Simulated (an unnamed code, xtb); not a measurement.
# C4H8ClF: which of two isomers lies lower

We compare X, `CC[C@](C)(F)Cl`, a singlet, with Y, `CC(C)[C@H](F)Cl`, a singlet. Both are isolated molecules in the gas phase, relaxed with PBE-D3(BJ)/def2-SVP, each in the lowest conformer that the search found.

X (Å):

```yaml
atoms:
  - { symbol: C, position_ang: [-0.7208, 1.4646, 0.6556] }
  - { symbol: C, position_ang: [-1.3086, 0.9097, -0.6389] }
  - { symbol: C, position_ang: [-1.4900, -0.6068, -0.6509] }
  - { symbol: C, position_ang: [-2.1644, -1.1579, -1.8933] }
  - { symbol: Cl, position_ang: [0.1517, -1.4164, -0.4840] }
  - { symbol: F, position_ang: [-2.2332, -0.9760, 0.4526] }
  - { symbol: H, position_ang: [-0.6524, 2.5691, 0.6146] }
  - { symbol: H, position_ang: [0.2940, 1.0573, 0.8311] }
  - { symbol: H, position_ang: [-1.3526, 1.1873, 1.5215] }
  - { symbol: H, position_ang: [-0.6843, 1.1842, -1.5136] }
  - { symbol: H, position_ang: [-2.3181, 1.3407, -0.8195] }
  - { symbol: H, position_ang: [-1.5755, -0.9177, -2.7978] }
  - { symbol: H, position_ang: [-2.2641, -2.2561, -1.8102] }
  - { symbol: H, position_ang: [-3.1743, -0.7103, -1.9887] }
```

Y (Å):

```yaml
atoms:
  - { symbol: C, position_ang: [-0.7408, 1.0959, -0.7538] }
  - { symbol: C, position_ang: [-1.1306, -0.3828, -0.8232] }
  - { symbol: C, position_ang: [-0.4724, -1.1169, -1.9949] }
  - { symbol: C, position_ang: [-2.6474, -0.5622, -0.8145] }
  - { symbol: Cl, position_ang: [-3.4303, 0.1601, -2.2867] }
  - { symbol: F, position_ang: [-2.9706, -1.8916, -0.7583] }
  - { symbol: H, position_ang: [-1.0642, 1.6275, -1.6712] }
  - { symbol: H, position_ang: [0.3581, 1.2018, -0.6620] }
  - { symbol: H, position_ang: [-1.2043, 1.6053, 0.1161] }
  - { symbol: H, position_ang: [-0.8107, -0.8763, 0.1239] }
  - { symbol: H, position_ang: [-0.7703, -2.1829, -2.0126] }
  - { symbol: H, position_ang: [-0.7734, -0.6599, -2.9590] }
  - { symbol: H, position_ang: [0.6312, -1.0641, -1.9148] }
  - { symbol: H, position_ang: [-3.1235, -0.0475, 0.0465] }
```

Quicker runs give these differences E(Y) − E(X): GFN2-xTB +13.2 kJ/mol; HF/STO-3G +16.2 kJ/mol (at GFN2-xTB geometries); r2SCAN-D4/def2-SVP +19.6 kJ/mol (at GFN2-xTB geometries).

Q: Estimate E(Y) − E(X) at the level CCSD(T)/def2-SVP + ΔMP2/def2-TZVPP.

A: Calculated at CCSD(T)/def2-SVP + ΔMP2/def2-TZVPP: E(Y) − E(X) = +14.8 kJ/mol, so structure X lies lower.

How the difference moves with the method:

| level | geometry | E(Y) − E(X) (kJ/mol) | departure from the last row (kJ/mol) | job, with rough time for the two |
| --- | --- | --- | --- | --- |
| GFN2-xTB | GFN2-xTB | +13.2 | −1.6 | optimisation |
| HF/STO-3G | GFN2-xTB | +16.2 | +1.4 | single point, 0.73 s |
| r2SCAN-D4/def2-SVP | GFN2-xTB | +19.6 | +4.7 | single point, 4.5 s |
| PBE-D3(BJ)/def2-SVP | PBE-D3(BJ)/def2-SVP | +16.0 | +1.2 | optimisation, 26 s |
| HF/def2-SVP | PBE-D3(BJ)/def2-SVP | +17.1 | +2.3 | part of the CCSD(T) run |
| MP2/def2-SVP | PBE-D3(BJ)/def2-SVP | +16.2 | +1.4 | part of the CCSD(T) run |
| CCSD(T)/def2-SVP | PBE-D3(BJ)/def2-SVP | +16.4 | +1.5 | single point |
| CCSD(T)/def2-SVP + ΔMP2/def2-TZVPP | PBE-D3(BJ)/def2-SVP | +14.8 |  | single point, 71 s |

As drawn, both hold the same kinds of bond in the same numbers.

The levels shown agree on the order. The largest departure from CCSD(T)/def2-SVP + ΔMP2/def2-TZVPP is that of r2SCAN-D4/def2-SVP, 4.7 kJ/mol. The last row adds to CCSD(T) the change of the MP2 difference between the two basis sets, here −1.5 kJ/mol.

With thermal terms from frequencies at re-optimised GFN2-xTB minima (ideal gas, soft modes damped towards free rotors, one conformer each, 298.15 K, 1 atm): the zero-point term adds +1.6 kJ/mol; ΔH is +16.1 and ΔG +16.3 kJ/mol.

The correlated steps freeze 10 core orbitals. Codes used: unnamed code, xtb 6.7.1; the last row on 2 threads of Intel(R) Xeon(R) Processor @ 2.70GHz on a shared host.
